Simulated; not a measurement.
Reaction (atomization): `F[C@H]1O[C@@H]1Cl` → 2 C• + Cl• + F• + 2 H• + O•

Gas-phase electronic energies from the program, PBE0-D4/def2-TZVP geometries. CCSD(T)/CBS is the MP2 limit (def2-TZVPP, def2-QZVPP) plus CCSD(T) − MP2 in def2-TZVPP, frozen cores. This one scheme is used for every species, atoms too. DFT in def2-TZVPP. Open shells (•) are unrestricted, without spin–orbit coupling. Spin–orbit coupling would lower the free atoms: a little for C, Cl, F, O.

```json
{"species": "`F[C@H]1O[C@@H]1Cl`", "r2SCAN0 energy (Eh)": "-712.56626"}
{"species": "C•", "r2SCAN0 energy (Eh)": "-37.83406"}
{"species": "Cl•", "r2SCAN0 energy (Eh)": "-460.11637"}
{"species": "F•", "r2SCAN0 energy (Eh)": "-99.72093"}
{"species": "H•", "r2SCAN0 energy (Eh)": "-0.49987"}
{"species": "O•", "r2SCAN0 energy (Eh)": "-75.05636"}
```

Problem. Work out ΔE.

Solution. ΔE = 2 × (-37.83406) + 2 × (-0.49987) + (-460.11637) + (-99.72093) + (-75.05636) − (-712.56626) = 1.00474 Eh = +2637.9 kJ/mol. CCSD(T)/CBS gives +2691.6 kJ/mol.

Largest T1 diagnostic among the species: 0.012.

From PBE to PBE0 (25 % exact exchange), in def2-TZVPP and without D4, ΔE moves by −105.9 kJ/mol: exact exchange takes away binding that semilocal exchange gives to molecules. At CCSD(T), def2-SVP lies −154.5 kJ/mol from the extrapolated value and def2-TZVPP −82.8 kJ/mol: correlation converges slowly with the basis, and small sets miss more of it in the bonded molecule than in its fragments. In def2-TZVPP, CCSD(T) changes the Hartree–Fock value by +831.8 kJ/mol (the triples alone add +66.9 kJ/mol) and MP2 changes it by +948.4 kJ/mol; breaking electron pairs costs correlation energy, which Hartree–Fock lacks.

For atomizations the MP2-based limit and the directly extrapolated one differ by several kJ/mol either way, and by 10 to 25 for some Ge, Se and Sn compounds, so smaller differences from it don't rank the levels.

Wall-clock times of runs on species here (7 atoms): PBE0-D4/def2-TZVPP single point, 2.2 s; CCSD(T)/def2-SVP single point, 2.7 s; MP2/def2-QZVPP single point, 15 s; PBE0-D4/def2-TZVP relaxation, 23 s; CCSD(T)/def2-TZVPP single point, 51 s; PBE0-D4/def2-TZVP vibrational analysis, 95 s. They ran on 2 threads of Intel Xeon Platinum 8375C. The hosts were shared, so the times are rough. The program was a development build.
